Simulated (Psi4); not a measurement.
# CF2 (SMILES F[C]F): HF/def2-TZVPP

Aim: the energy change on altering one bond length of CF2 at HF/def2-TZVPP, from 2 runs. 

The results are computed with Psi4 1.11.

2 further runs of the same task are left out: 2 set aside as unsound or not needed.

### Step 1. The molecule

CF2 has 3 atoms, charge 0, and is taken as a singlet. As SMILES, `F[C]F`. The coordinates come from a PBE0-D4/def2-TZVP relaxation.

Bond lengths: F1–C2 1.296 Å, C2–F3 1.296 Å. Angles: F1–C2–F3 104.7°.

### Step 2. Energy and gradient at HF/def2-TZVPP

The input, input.in:

```
memory 2200 MB

molecule {
  0 1
  F
  C 1 1.295998
  F 2 1.296001 1 104.73481
  symmetry c1
}

set {
  basis def2-TZVPP
  puream true
  e_convergence 1e-09
  d_convergence 1e-08
  scf_type pk
}

energy_value, wavefunction = gradient('scf', return_wfn=True)
oeprop(wavefunction, 'MAYER_INDICES', 'WIBERG_LOWDIN_INDICES', 'DIPOLE')
print_variables()
```

The run is started by

```
psi4 input.in input.out -n 1
```

input.out:

```text
[...]
  Running in c1 symmetry.
[...]
  Nuclear repulsion =   64.979426962265478
[...]
  Multiplicity = 1
[...]
  Nalpha       = 12
  Nbeta        = 12
[...]
    Number of basis functions: 93
[...]
   @RHF iter   1:  -236.72626589395369   -6.19319e-01   3.69464e-03 ADIIS/DIIS
[...]
   @RHF iter  10:  -236.76846818049717   -1.64846e-11   7.18205e-09 DIIS
[...]
    Orbital Energies [Eh]
    ---------------------
    Doubly Occupied:
       1A    -26.377889     2A    -26.377859     3A    -11.457234
       4A     -1.753842     5A     -1.670140     6A     -0.965306
       7A     -0.829534     8A     -0.802996     9A     -0.782551
      10A     -0.702255    11A     -0.688396    12A     -0.476683
[...]
  @RHF Final Energy:  -236.76846818049717
   => Energetics <=
    Nuclear Repulsion Energy =             64.9794269622654781
    One-Electron Energy =                -457.7264178475733161
    Two-Electron Energy =                 155.9785227048106435
    Total Energy =                       -236.7684681804971660
[...]
  -Total Gradient:
     Atom            X                  Y                   Z
    ------   -----------------  -----------------  -----------------
       1       -0.001594398157     0.025609775258     0.000000000000
       2       -0.022769376463    -0.017553625814    -0.000000000000
       3        0.024363774620    -0.008056149443     0.000000000000
[...]
 Multipole Moments:
 ------------------------------------------------------------------------------------
     Multipole            Electronic (a.u.)      Nuclear  (a.u.)        Total (a.u.)
 ------------------------------------------------------------------------------------
 L = 1.  Multiply by 2.5417464519 to convert [e a0] to [Debye]
 Dipole X            :          0.3979303           -0.2837896            0.1141407
 Dipole Y            :          0.3068164           -0.2188041            0.0880123
 Dipole Z            :         -0.0000000            0.0000000           -0.0000000
 Magnitude           :                                                    0.1441328
[...]
```

Wall time 6.6 s (1 thread of Intel Xeon Platinum 8375C at 2.90GHz (Ice Lake), shared host); peak memory 0.34 GiB.

### Step 3. The distorted shape

The input, run.py:

```python
import psi4

psi4.set_memory(2200000000)
psi4.set_num_threads(1)
psi4.set_output_file('output.dat', False)

m = psi4.geometry("""
F      1.61911545     2.15163272     1.12920396
C      1.74389407    -0.28598170     0.92804261
F     -1.32023826    -1.23378329    -0.86313241
units au
symmetry c1
no_reorient
no_com
""")

psi4.set_options({
    'reference': 'rhf',
    'puream': True,
    'e_convergence': 1e-09,
    'd_convergence': 1e-08,
    'scf_type': 'pk',
})

e_tot, wfn = psi4.gradient('scf/def2-TZVPP', return_wfn=True)
psi4.oeprop(wfn, 'MAYER_INDICES', 'WIBERG_LOWDIN_INDICES', 'LOWDIN_CHARGES')
print('gradient / Eh bohr^-1')
print(e_tot.np.round(6))
print(f'energy = {wfn.energy():.10f} Eh')
```

The run is started by

```
python run.py
```

output.dat:

```text
[...]
  Running in c1 symmetry.
[...]
  Nuclear repulsion =   53.258360605316582
[...]
  Multiplicity = 1
[...]
  Nalpha       = 12
  Nbeta        = 12
[...]
    Number of basis functions: 93
[...]
   @RHF iter   1:  -236.50703413349999   -1.07445e+00   5.96887e-03 DIIS/ADIIS
[...]
   @RHF iter  14:  -236.64593752633090   -2.64322e-12   2.92957e-09 DIIS
[...]
    Orbital Energies [Eh]
    ---------------------
    Doubly Occupied:
       1A    -26.482911     2A    -26.214026     3A    -11.581044
       4A     -1.800365     5A     -1.447367     6A     -1.009645
       7A     -0.839536     8A     -0.826736     9A     -0.691753
      10A     -0.551901    11A     -0.549813    12A     -0.495395
[...]
  @RHF Final Energy:  -236.64593752633090
   => Energetics <=
    Nuclear Repulsion Energy =             53.2583606053165823
    One-Electron Energy =                -434.8276130279651852
    Two-Electron Energy =                 144.9233148963177200
    Total Energy =                       -236.6459375263308971
[...]
 Multipole Moments:
 ------------------------------------------------------------------------------------
     Multipole            Electronic (a.u.)      Nuclear  (a.u.)        Total (a.u.)
 ------------------------------------------------------------------------------------
 L = 1.  Multiply by 2.5417464519 to convert [e a0] to [Debye]
 Dipole X            :        -11.8051429           13.1532591            1.3481162
 Dipole Y            :         -5.8115250            6.5447547            0.7332296
 Dipole Z            :         -7.1398376            7.9628996            0.8230620
 Magnitude           :                                                    1.7414000
[...]
  -Total Gradient:
     Atom            X                  Y                   Z
    ------   -----------------  -----------------  -----------------
       1        0.005923765855     0.108166816751     0.015233415529
       2        0.074533780354    -0.074162232094     0.032808237931
       3       -0.080457546209    -0.034004584657    -0.048041653461
[...]
```

The script printed:

```text
gradient / Eh bohr^-1
[[ 0.005924  0.108167  0.015233]
 [ 0.074534 -0.074162  0.032808]
 [-0.080458 -0.034005 -0.048042]]
energy = -236.6459375263 Eh
```

Run time: 6.3 s. Hardware: 1 thread of Intel Xeon Platinum 8375C at 2.90GHz (Ice Lake), shared host; peak memory 0.34 GiB.

### Step 4. Results

Level: HF/def2-TZVPP.

| quantity | value |
| --- | --- |
| first shape: total energy | -236.76847 Eh |
| first shape: dipole moment | 0.37 D |
| first shape: HOMO energy | -12.97 eV |
| first shape: LUMO energy | 2.31 eV |
| first shape: HOMO–LUMO gap | 15.28 eV |
| first shape: largest force on an atom | 1.478 eV/Å |
| distorted shape: total energy | -236.64594 Eh |
| distorted shape: dipole moment | 4.43 D |
| distorted shape: HOMO energy | -13.48 eV |
| distorted shape: LUMO energy | -0.28 eV |
| distorted shape: HOMO–LUMO gap | 13.20 eV |
| distorted shape: largest force on an atom | 5.664 eV/Å |
| energy change with the C2–F3 bond stretched from 1.296 to 1.944 Å | 3.334 eV |

**Reading.** With the C2–F3 bond stretched from 1.296 to 1.944 Å the energy rises by 3.33 eV (77 kcal/mol). The first shape isn't relaxed at this level, so the change isn't measured from a minimum. The largest force (first shape) is 1.48 eV/Å: the shape isn't a stationary point for this species at this level.
